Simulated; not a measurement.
The input, for the program:

```yaml
crystal:
  periodic: [false, false, false]
  atoms:
    - {symbol: Mo, position_ang: [0.000000, 0.000000, 0.000000]}
    - {symbol: H, position_ang: [0.000000, 0.000000, 1.351000]}
basis:
  gaussian: {orbitals: def2-SVP}
total_charge: 1
magnetization: {spin_polarized: false, initial_magnetization: 2}
correlation: {method: ccsdt_q, electrons: outside_noble_gas}
```

```sh
$ dft run in.yaml --threads 1 --pin off --events-out ev --progress --plain --max-ram 2393MiB
```

Output:

```
611 factors; integrals over basis functions are off by at most 1.6e-7 eV
mean field evaluation 1: about -1838.8013 eV, gradient 2.1e1 eV
mean field evaluation 2: about -1838.8063 eV, gradient 2.1e1 eV
mean field evaluation 4: about -1840.0826 eV, gradient 2.2e0 eV
mean field evaluation 8: about -1839.9706 eV, gradient 2.2e0 eV
mean field evaluation 16: about -1841.8669 eV, gradient 6.7e-2 eV
mean field evaluation 32: about -1842.1420 eV, gradient 5.6e-2 eV
mean field evaluation 64: about -1841.0082 eV, gradient 5.9e-1 eV
mean field evaluation 96: about -1840.0368 eV, gradient 1.3e0 eV
mean field evaluation 128: about -1842.1420 eV, gradient 5.2e-5 eV
mean field evaluation 160: about -1840.8937 eV, gradient 5.0e-1 eV
...
cycle 290  -2.86610001 eV  change    8.8e-7 eV  update   5.8e-6
cycle 291  -2.86610279 eV  change   -2.8e-6 eV  update   5.8e-6
cycle 292  -2.86610457 eV  change   -1.8e-6 eV  update   5.8e-6
cycle 293  -2.86610491 eV  change   -3.4e-7 eV  update   5.8e-6
cycle 294  -2.86610455 eV  change    3.6e-7 eV  update   5.8e-6
cycle 295  -2.86610479 eV  change   -2.5e-7 eV  update   5.8e-6
cycle 296  -2.86610481 eV  change   -2.0e-8 eV  update   5.7e-6
cycle 297  -2.86610503 eV  change   -2.1e-7 eV  update   5.9e-6
cycle 298  -2.86610517 eV  change   -1.4e-7 eV  update   5.8e-6
cycle 299  -2.86610458 eV  change    5.9e-7 eV  update   5.8e-6
Error: not converged in 300 cycles: update norm 7.570e-6, energy change 2.709e-6 eV, smallest ratio of the change in the update to the step in singles and doubles: 6.1e-3
```

The run gave no result to rely on (not converged).

Ran on 1 thread of Arm Neoverse V1, shared host: 3.3 min wall, 0.18 GiB peak host memory.
